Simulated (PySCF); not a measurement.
methyl propanoate: calculation and literature

Numbering as in the mapped SMILES `[CH3:1][CH2:2][C:3](=[O:4])[O:5][CH3:6]` (H(Xn): hydrogen on atom n).

- shielding tensors at PBE0/pcSseg-1 (GIAO)
- PBE0-D3(BJ)/def2-SVP geometry
- run in PySCF 2.14.0 with density-fitted response routines
- no solvent, equivalent nuclei averaged, a single conformation, non-relativistic Hamiltonian

Reference values: measured (solution, not stated per compound (mostly CDCl3 or CCl4); Pretsch, Buehlmann, Badertscher, Structure Determination of Organic Compounds, 4th ed. (2009)).
```tsv
atoms	quantity	reference	computed	computed, scaled
C2	δ 13C	27.2	28.3	26.8
C1	δ 13C	9.2	9.6	8.6
H(C2)	δ 1H	2.32	2.17	2.27
H(C1)	δ 1H	1.15	1.04	1.20
```

Computed shifts are σ(ref) − σ with the named reference compound (TMS for H and C) calculated as an isolated molecule at the same level. The measured values may be among those fitted. Scaled to experiment by linear calibration (H and C: mostly CDCl3 data, vs TMS): 13C: δ = 178.46 − 0.972σ (rms 2.0 ppm, 209 shifts, 2.2 ppm with the 3 outliers that the fit left out); 1H: δ = 29.85 − 0.948σ (rms 0.21 ppm, 133 shifts). Occasional misses reach two or three times the rms, and more in compound classes unlike the fitted ones.

**Question.** How far are the unscaled 13C shifts from the references?

**Answer.** Mean signed difference +0.75 ppm, mean absolute 0.75 ppm over 2 comparisons; the largest is +1.1 ppm at C2 (sp3 CH2 α to a carbonyl).

**Question.** How far are the unscaled 1H shifts from the references?

**Answer.** Mean signed difference -0.13 ppm, mean absolute 0.13 ppm over 2 comparisons; the largest is -0.15 ppm at H(C2) (hydrogen on an sp3 CH2 α to a carbonyl).

Timing: the PBE0/pcSseg-1 NMR shielding run behind this (14 atoms in its input) took 11 s on one thread (processor not recorded).
